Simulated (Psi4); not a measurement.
# UM06-2X/aug-pcseg-0 (density fitting) run of CH4BN− (SMILES [BH2-]N=C)

What is the vertical electron affinity of CH4BN− at UM06-2X/aug-pcseg-0 (density fitting)? 

The results are computed with Psi4 1.11.

3 further runs of the same task are left out: 1 that didn't finish, 2 set aside as unsound or not needed.

## (1) The system as given

CH4BN− has 7 atoms, charge -1, and is taken as a doublet. As SMILES, `[BH2-]N=C`. The shape is that of a GFN2-xTB optimisation.

Bond lengths: B1–N2 1.382 Å, N2–C3 1.318 Å, B1–H4 1.209 Å, B1–H5 1.229 Å, C3–H6 1.094 Å, C3–H7 1.107 Å. Angles: B1–N2–C3 128.2°, N2–B1–H4 118.6°, N2–B1–H5 125.5°, N2–C3–H6 119.5°, N2–C3–H7 125.4°, H4–B1–H5 115.9°, H6–C3–H7 115.1°.

## (2) A single-point energy at UM06-2X/aug-pcseg-0 (density fitting)

input.in

```
memory 1600 MB

molecule {
  -1 2
  B
  N 1 R2
  C 2 R3 1 A3
  H 1 R4 2 A4 3 D4
  H 1 R5 4 A5 2 D5
  H 3 R6 2 A6 1 D6
  H 3 R7 6 A7 2 D7

  R2 = 1.382186
  R3 = 1.317652
  A3 = 128.22522
  R4 = 1.209389
  A4 = 118.62516
  D4 = -173.32715
  R5 = 1.229434
  A5 = 115.91192
  D5 = 178.7938
  R6 = 1.094012
  A6 = 119.50109
  D6 = -171.40455
  R7 = 1.106931
  A7 = 115.08679
  D7 = -179.50048
  units angstrom
}

set globals {
  basis     aug-pcseg-0
  reference uks
  scf_type  disk_df
}

e_tot, wfn = energy("m06-2x", return_wfn=True)
```

Command:

```bash
$ psi4 input.in input.out -n 1
```

input.out:

```text
[...]
  Running in c1 symmetry.
[...]
  Nuclear repulsion =   58.497485995411743
[...]
  Multiplicity = 2
[...]
  Nalpha       = 12
  Nbeta        = 11
[...]
    Number of basis functions: 51
[...]
   @DF-UKS iter   1:  -119.43149632782229   -4.76184e-01   1.45162e-02 ADIIS/DIIS
[...]
   @DF-UKS iter  11:  -119.74149319122755   -1.37051e-08   3.25389e-07 DIIS
[...]
   @S^2 Observed:                7.609515439E-01
[...]
    Orbital Energies [Eh]
    ---------------------
    Alpha Occupied:
       1A    -14.521531     2A    -10.371432     3A     -6.811185
       4A     -0.776911     5A     -0.508116     6A     -0.369737
       7A     -0.311894     8A     -0.262401     9A     -0.207445
      10A     -0.176359    11A     -0.072274    12A      0.011084
    Alpha Virtual:
      13A      0.130117    14A      0.146540    15A      0.168547
      16A      0.178304    17A      0.182132    18A      0.195699
      19A      0.205006    20A      0.221399    21A      0.263656
      22A      0.277013    23A      0.292452    24A      0.315125
      25A      0.323744    26A      0.384811    27A      0.399936
[...]
  @DF-UKS Final Energy:  -119.74149319122755
   => Energetics <=
    Nuclear Repulsion Energy =             58.4974859954117434
    One-Electron Energy =                -280.6231406767752787
    Two-Electron Energy =                 111.0503531348553423
    DFT Exchange-Correlation Energy =      -8.6661916447193601
    Empirical Dispersion Energy =           0.0000000000000000
    VV10 Nonlocal Energy =                  0.0000000000000000
    Total Energy =                       -119.7414931912275478
[...]
 Multipole Moments:
 ------------------------------------------------------------------------------------
     Multipole            Electronic (a.u.)      Nuclear  (a.u.)        Total (a.u.)
 ------------------------------------------------------------------------------------
 L = 1.  Multiply by 2.5417464519 to convert [e a0] to [Debye]
 Dipole X            :          0.0347203           -0.0280049            0.0067155
 Dipole Y            :          1.0110558           -1.6786471           -0.6675913
 Dipole Z            :          0.4488658            0.2471351            0.6960009
 Magnitude           :                                                    0.9644379
[...]
```

Run time: 6.9 s. Hardware: 1 thread of Intel Xeon 6975P-C (Granite Rapids), shared host; peak memory 0.75 GiB.

## (3) Singlet [CH4BN]2− at the same level

input.dat

```
memory 1600 MB

molecule {
  -2 1
  B
  N 1 1.382186
  C 2 1.317652 1 128.22522
  H 1 1.209389 2 118.62516 3 -173.32715
  H 1 1.229434 4 115.91192 2 178.7938
  H 3 1.094012 2 119.50109 1 -171.40455
  H 3 1.106931 6 115.08679 2 -179.50048
  units angstrom
}

set globals {
  basis aug-pcseg-0
  reference uks
  scf_type disk_df
}

e_tot = energy('m06-2x')
```

Command:

```bash
$ psi4 -n 1 input.dat output.dat
```

output.dat:

```text
[...]
  Running in c1 symmetry.
[...]
  Nuclear repulsion =   58.497485995411743
[...]
  Multiplicity = 1
[...]
  Nalpha       = 12
  Nbeta        = 12
[...]
    Number of basis functions: 51
[...]
   @DF-UKS iter   1:  -118.91691934947211    3.83925e-02   1.93656e-02 ADIIS/DIIS
[...]
   @DF-UKS iter  13:  -119.57306498933643   -2.26579e-07   9.82133e-07 DIIS
[...]
   @S^2 Observed:                3.907985047E-14
[...]
    Orbital Energies [Eh]
    ---------------------
    Alpha Occupied:
       1A    -14.425167     2A    -10.267329     3A     -6.710624
       4A     -0.672444     5A     -0.391650     6A     -0.258583
       7A     -0.198230     8A     -0.156307     9A     -0.091832
      10A     -0.066286    11A      0.031251    12A      0.169206
    Alpha Virtual:
      13A      0.226398    14A      0.237423    15A      0.242759
      16A      0.256921    17A      0.261873    18A      0.273541
      19A      0.288938    20A      0.305565    21A      0.336079
      22A      0.360922    23A      0.379915    24A      0.403713
      25A      0.426331    26A      0.483071    27A      0.497586
[...]
  @DF-UKS Final Energy:  -119.57306498933643
   => Energetics <=
    Nuclear Repulsion Energy =             58.4974859954117434
    One-Electron Energy =                -282.8669197044716270
    Two-Electron Energy =                 113.4942260904454088
    DFT Exchange-Correlation Energy =      -8.6978573707219606
    Empirical Dispersion Energy =           0.0000000000000000
    VV10 Nonlocal Energy =                  0.0000000000000000
    Total Energy =                       -119.5730649893364301
[...]
 Multipole Moments:
 ------------------------------------------------------------------------------------
     Multipole            Electronic (a.u.)      Nuclear  (a.u.)        Total (a.u.)
 ------------------------------------------------------------------------------------
 L = 1.  Multiply by 2.5417464519 to convert [e a0] to [Debye]
 Dipole X            :         -0.3885702           -0.0280049           -0.4165750
 Dipole Y            :          3.7258837           -1.6786471            2.0472366
 Dipole Z            :         -2.7571427            0.2471351           -2.5100076
 Magnitude           :                                                    3.2657083
[...]
```

Run time: 8.1 s. Hardware: 1 thread of Intel Xeon 6975P-C (Granite Rapids), shared host; peak memory 0.75 GiB.

## (4) What came out

At UM06-2X/aug-pcseg-0 (density fitting):

| quantity | value |
| --- | --- |
| doublet CH4BN−: total energy | -119.74149 Eh |
| doublet CH4BN−: HOMO energy (highest over α and β) | 0.30 eV |
| doublet CH4BN−: LUMO energy (lowest over α and β) | 3.44 eV |
| doublet CH4BN−: ⟨S²⟩ | 0.761 |
| singlet [CH4BN]2−: total energy | -119.57306 Eh |
| singlet [CH4BN]2−: HOMO energy | 4.60 eV |
| singlet [CH4BN]2−: LUMO energy | 6.16 eV |
| singlet [CH4BN]2−: HOMO–LUMO gap (to an unbound level, set by the basis) | 1.56 eV |
| vertical electron affinity (to the singlet dianion) | -4.583 eV |

**Reading.** The dianion lies 4.58 eV (106 kcal/mol) above the anion: the electron isn't bound at this level, and such a value depends on the basis. The HOMO (doublet CH4BN−) lies at positive energy, 0.30 eV; only total energies tell whether the electron is bound. The HOMO (singlet [CH4BN]2−) lies at positive energy, 4.60 eV; only total energies tell whether the electron is bound.
